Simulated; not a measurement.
The lattice constants in a series of structures.

Cell A: LaS (rock salt, Fm-3m), 2 atoms in the cell; metallic (partly filled levels) with PBE, k-point mesh 10×10×10 on the run's own vectors.
```yaml
crystal:
  lattice:
    - [0.00000, 2.94160, 2.94160]
    - [2.94160, 0.00000, 2.94160]
    - [2.94160, 2.94160, 0.00000]
  atoms:
    - { symbol: La, position: [0.00000, 0.00000, 0.00000] }
    - { symbol: S, position: [0.50000, 0.50000, 0.50000] }
```

Cell B: CeS (rock salt, Fm-3m), 2 atoms in the cell; this is a cell whose start was taken from, or built on, an entry of a structure database, and that this text hasn't matched to a measured one; metallic (partly filled levels) with PBE; spin state with PBE: net moment 0.4 μB a cell, k-point mesh 10×10×10 on the run's own vectors.
```yaml
crystal:
  lattice:
    - [0.00000, 2.84701, 2.84701]
    - [2.84701, 0.00000, 2.84701]
    - [2.84701, 2.84701, 0.00000]
  atoms:
    - { symbol: Ce, position: [0.00000, 0.00000, 0.00000] }
    - { symbol: S, position: [0.50000, 0.50000, 0.50000] }
```

Cell C: GdS (rock salt, Fm-3m), 2 atoms in the cell; metallic (partly filled levels) with PBE; spin state with PBE: net moment 6.8 μB a cell, k-point mesh 10×10×10 on the run's own vectors.
```yaml
crystal:
  lattice:
    - [0.00000, 2.80608, 2.80608]
    - [2.80608, 0.00000, 2.80608]
    - [2.80608, 2.80608, 0.00000]
  atoms:
    - { symbol: Gd, position: [0.00000, 0.00000, 0.00000] }
    - { symbol: S, position: [0.50000, 0.50000, 0.50000] }
```

Plane-wave PAW calculations with the program, its default PAW set. Each column's cells are at rest at that level. The structures are the rest points that the relaxations reached, not proven lowest. The meshes named are those of the closing points. Distinct lengths of the conventional cell; for sheets those of the run's cell.

Values (Å):

```tsv
system	PBE
A	5.883
B	5.694
C	5.612
```

With PBE the first length is lowest for C and highest for A.
